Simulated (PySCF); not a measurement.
# Nuclear quadrupole coupling in `C=COC=O`

C₃H₄O₂.
SMILES with atom numbers: `[CH2:1]=[CH:2][O:3][CH:4]=[O:5]` (hydrogens: H6, H7 on C1; H8 on C2; H9 on C4)

Cartesian coordinates in Å at the PBE0-D3(BJ)/def2-SVP level; atoms count from 1:
```
atom  x, y, z in Å
C1    -1.6875    0.4814    0.1997
C2    -0.5313   -0.1719    0.1700
O3     0.6466    0.4990    0.3850
C4     1.7968   -0.1954    0.3326
O5     1.8975   -1.3658    0.1213
H6    -1.7263    1.5558    0.3912
H7    -2.6178   -0.0614    0.0309
H8    -0.4166   -1.2425   -0.0159
H9     2.6385    0.5007    0.5213
```

Field gradients from the PBE0/pcSseg-1 density (PySCF, non-relativistic), principal values in atomic units, ordered |Vxx| ≤ |Vyy| ≤ |Vzz|:

| atom | Vxx | Vyy | Vzz |
| --- | --- | --- | --- |
| O3 | -0.6741 | -0.9210 | 1.5951 |
| O5 | 0.5546 | 1.0567 | -1.6112 |

Question: Find the asymmetry η = (Vxx − Vyy)/Vzz and the couplings χ = eQV/h (234.96 MHz × Q in barn × V in au), with Q(17O) = −0.0256 b.

Answer: 
| atom | environment | nucleus | η | χzz (MHz) | χxx (MHz) | χyy (MHz) |
| --- | --- | --- | --- | --- | --- | --- |
| O3 | ester single-bonded oxygen | 17O | 0.15 | -9.59 | 4.05 | 5.54 |
| O5 | ester carbonyl oxygen | 17O | 0.31 | 9.69 | -3.34 | -6.36 |

The tensor is traceless: Vxx + Vyy + Vzz = 0.

Question: What is Vzz at O5 in SI units (1 au = 9.71736 × 10²¹ V/m²)?

Answer: -1.6112 au = -15.657 × 10²¹ V/m².

Question: And the gradient at the other heavy atoms, for which no coupling is worked out here?

Answer: 
| atom | environment | Vzz (au) | η |
| --- | --- | --- | --- |
| C1 | terminal =CH2 carbon | 0.233 | 0.30 |
| C2 | vinylic carbon bearing oxygen | -0.436 | 0.37 |
| C4 | ester carbonyl carbon | -0.421 | 0.84 |

Question: What couplings would deuterons (Q(2H) = 0.00286 b) have in place of the hydrogens, at this geometry?

Answer: 
| atom | bonded to | bond length (Å) | Vzz (au) | η | χzz (kHz) |
| --- | --- | --- | --- | --- | --- |
| H6 | C1 | 1.092 | 0.3083 | 0.06 | 207 |
| H7 | C1 | 1.090 | 0.3116 | 0.07 | 209 |
| H8 | C2 | 1.093 | 0.2899 | 0.10 | 195 |
| H9 | C4 | 1.108 | 0.2653 | 0.04 | 178 |

One conformer (not necessarily the lowest) at the PBE0-D3(BJ)/def2-SVP geometry, without solvent, vibrations or thermal averaging. These gradients aren't converged with respect to the basis.

The PBE0/pcSseg-1 NMR shielding run behind this (9 atoms in its input) took 6 s of wall time on one thread (processor not recorded).
